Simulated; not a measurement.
C2H2FNO can be A, `N=C=C(O)F`, or B, `N#COCF`.

Computed with an electronic-structure code on PBE0-D4/def2-TZVP structures; ΔE is electronic, products minus reactants. CBS: MP2 limit from def2 TZ/QZ plus the TZ coupled-cluster correction, frozen cores. This one scheme is used for every species. Functionals use def2-TZVPP. B3LYP here is the variant with VWN-RPA as its local correlation; programs differ in this. Each species was taken in one conformer, which may not be the lowest.

A:

```xyz
7

N     0.0677    1.4469    1.2752
C     0.0968    0.6056    0.3852
C     0.1984   -0.3847   -0.4638
O    -0.7240   -1.3486   -0.6153
F     1.2105   -0.4215   -1.3467
H    -0.4669    2.2862    1.0383
H    -0.3825   -2.1839   -0.2728
```

B:

```xyz
7

N     0.1021    2.4155    0.6340
C     0.4162    1.3807    0.2346
O     0.8166    0.2392   -0.2110
C    -0.1227   -0.8219   -0.1233
F    -1.0595   -0.6774   -1.0826
H     0.4552   -1.7262   -0.3067
H    -0.6079   -0.8098    0.8550
```

Task: Which isomer does CCSD(T)/CBS put lower? Give the gap. (Best estimate.)

Result: the program gave: B, by 20.0 kcal/mol.

Task: Give E(B) − E(A) in kcal/mol with MP2/def2-TZVPP, CCSD/def2-TZVPP, B3LYP, PBE0-D4, ωB97M-V, r2SCAN-D4, B2PLYP. (Best estimate.)

Result: The calculation gave: MP2/def2-TZVPP -24.3, CCSD/def2-TZVPP -22.4, B3LYP -16.6, PBE0-D4 -15.2, ωB97M-V -18.1, r2SCAN-D4 -15.5, B2PLYP -20.3. None reverses the order clearly.

Largest T1 diagnostic: 0.014.

In def2-TZVPP, CCSD(T) changes the Hartree–Fock value by +5.7 kcal/mol (the triples alone add +0.8 kcal/mol) and MP2 changes it by +2.9 kcal/mol. From PBE to PBE0 (25 % exact exchange), in def2-TZVPP and without D4, E(B) − E(A) moves by −2.6 kcal/mol.

Wall times of runs on species here (7 atoms): PBE0-D4/def2-TZVPP single point (2 runs), 1.8 to 2.3 s each; B97M-V/def2-TZVPP single point, 7 s; PBE0-D4/def2-TZVP relaxation (2 runs), 23 to 28 s each; PBE0-D4/def2-TZVP vibrational analysis, 87 s. They ran on 2 threads of AMD EPYC 7R13 or Arm Neoverse V1. The hosts were shared, so the times are rough. The program was a development build.
